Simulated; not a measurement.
in.yaml

```yaml
crystal:
  periodic: [false, false, false]
  atoms:
    - {symbol: N, position_ang: [0.000000, 0.000000, 0.000000]}
    - {symbol: S, position_ang: [0.000000, 0.000000, 1.978000]}
basis:
  gaussian: {orbitals: "6-31G*"}
total_charge: 1
magnetization: {spin_polarized: true, initial_magnetization: 0}
correlation: {method: ccsd_t, electrons: outside_noble_gas}
output: {forces: true}
```

```sh
$ dft run in.yaml --threads 1 --pin off --events-out ev --progress --plain --max-ram 2393MiB
```

Output:

```
304 factors; integrals over basis functions are off by at most 7.0e-4 eV
mean field evaluation 1: about -12277.8161 eV, gradient 2.4e1 eV
mean field evaluation 2: about -12277.8438 eV, gradient 2.4e1 eV
mean field evaluation 4: about -12280.5361 eV, gradient 3.3e0 eV
mean field evaluation 8: about -12280.8035 eV, gradient 6.2e-1 eV
mean field evaluation 16: about -12280.8256 eV, gradient 6.0e-3 eV
mean field evaluation 32: about -12281.7572 eV, gradient 1.1e0 eV
mean field evaluation 64: about -12284.7093 eV, gradient 1.9e0 eV
mean field evaluation 96: about -12286.7484 eV, gradient 8.8e-3 eV
mean field evaluation 128: about -12283.8798 eV, gradient 5.7e0 eV
mean field evaluation 160: about -12286.7484 eV, gradient 5.9e-6 eV
...
mean field -12286.74836549 eV, -451.5296741747 hartree, gradient 2.1e-6 eV, S^2 2.241710; 13 other end points of the search recorded, 0 dependent functions left out
determinant -12286.74836549 eV, -451.5296741747 hartree, with singles and doubles -12292.65373857 eV, -451.7466926326 hartree
determinant -12284.83441342 eV, -451.4593377333 hartree, with singles and doubles -12291.62718452 eV, -451.7089674670 hartree
determinant -12284.05366536 eV, -451.4306457714 hartree, with singles and doubles -12290.12711307 eV, -451.6538408579 hartree
determinant -12284.05092152 eV, -451.4305449370 hartree, with singles and doubles -12290.21132687 eV, -451.6569356580 hartree
determinant -12283.50155242 eV, -451.4103559951 hartree, with singles and doubles -12289.21701757 eV, -451.6203954653 hartree
determinant -12281.62208406 eV, -451.3412868069 hartree, with singles and doubles -12292.01098507 eV, -451.7230718769 hartree
determinant -12283.77503439 eV, -451.4204062719 hartree, with singles and doubles -12291.97012285 eV, -451.7215702183 hartree
determinant -12280.82556245 eV, -451.3120151776 hartree, with singles and doubles -12291.89400963 eV, -451.7187731090 hartree
6 core orbitals not correlated: weight in the atoms' cores, before any rotation towards them, 1.000 or more for the frozen orbitals, at most 0.000 for the correlated occupied ones
reference -12286.74836549 eV, -451.5296741747 hartree; 5, 5 occupied and 23, 23 virtual orbitals, 304 factors
second order -4.55644685 eV of doubles, -0.00000000 eV of singles
...
cycle   6  -5.97367402 eV  change   -3.3e-3 eV  update   6.5e-4
cycle   7  -5.97364906 eV  change    2.5e-5 eV  update   2.9e-4
cycle   8  -5.97369236 eV  change   -4.3e-5 eV  update   1.1e-4
cycle   9  -5.97368348 eV  change    8.9e-6 eV  update   7.0e-5
cycle  10  -5.97372693 eV  change   -4.3e-5 eV  update   3.8e-5
cycle  11  -5.97370198 eV  change    2.5e-5 eV  update   2.0e-5
cycle  12  -5.97369066 eV  change    1.1e-5 eV  update   9.6e-6
cycle  13  -5.97368277 eV  change    7.9e-6 eV  update   4.8e-6
cycle  14  -5.97367684 eV  change    5.9e-6 eV  update   2.6e-6
cycle  15  -5.97367069 eV  change    6.1e-6 eV  update   1.4e-6
perturbative correction -0.28490679 eV, -0.0104701314 hartree
WARN: the results are in doubt because among natural orbitals full CI differs from the method by -0.233 eV
the calculation of the forces begins
Total energy: -12293.00694297 eV, -451.7596726548 hartree
Atom 0 at     0.000000     0.000000     0.000000 Å, force    -0.000000     0.000000     5.135759 eV/Å
Atom 1 at     0.000000     0.000000     1.978000 Å, force    -0.000000     0.000000    -5.135759 eV/Å
Dipole moment:     0.000000     0.000000     0.239742 e Å
In doubt: among natural orbitals full CI differs from the method by -0.233 eV
```

Forces (eV/Å):
```
N    0.000  0.000  5.136
S    0.000  0.000 -5.136
```

The T1 diagnostic is 0.069.

Ran on 1 thread of Arm Neoverse V1, shared host: 3.5 s wall, 0.16 GiB peak host memory.
